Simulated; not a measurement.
Rock-salt SrTe was calculated with G0W0@HSE06 (unnamed code hard PAW, contour deformation, complete-basis limit).

Settings: largest k mesh 6×6×6 (not extrapolated in the mesh).

The cell has the measured lattice: a = b = c = 6.640 Å, α = β = γ = 90.00°.

Question: What does this level give for the band gap?

Answer: 
- band gap: 3.31 eV

Note: GW on a hybrid start was not checked against another program; cell and atoms aren't relaxed at this level; the gap holds a correction of +0.18 eV to the complete basis.

Spin–orbit coupling is not included; with these elements it can move the gap by several tenths of an eV or more.

Static lattice: no zero-point or thermal effects.

The result took roughly 6 core-hours.
